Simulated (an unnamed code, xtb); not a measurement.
Stretching the S1–S2 bond in S2 (multiplicity 3 held). Energies count from the point at 1.904 Å.


Restricted levels (R-, RO-) in cc, def2 and unpolarised 6-31G sets keep to the state of the molecule at rest. Unrestricted levels (U-) break spin symmetry where that is lower. Levels need not reach the same state.

Programs: the unnamed code with Gaussian orbitals; xtb for the GFN methods.  The GFN methods have no spin term and hold the electronic entropy of 300 K.

One of these levels gives 292.10 kcal/mol for the energy at R = 7.615 Å. Name it.
A. GFN2-xTB
B. U-HF/cc-pV(T+d)Z
C. RO-PBE/cc-pV(T+d)Z
D. RO-HF/cc-pV(T+d)Z

D, RO-HF/cc-pV(T+d)Z. The others give 113.34 (GFN2-xTB), 61.70 (U-HF/cc-pV(T+d)Z), 152.29 (RO-PBE/cc-pV(T+d)Z)

Doubts at one or more of the structures used: a restricted determinant that unrestricted orbitals would lower (RO-HF/cc-pV(T+d)Z, RO-PBE/cc-pV(T+d)Z); a spin-contaminated determinant (U-HF/cc-pV(T+d)Z).
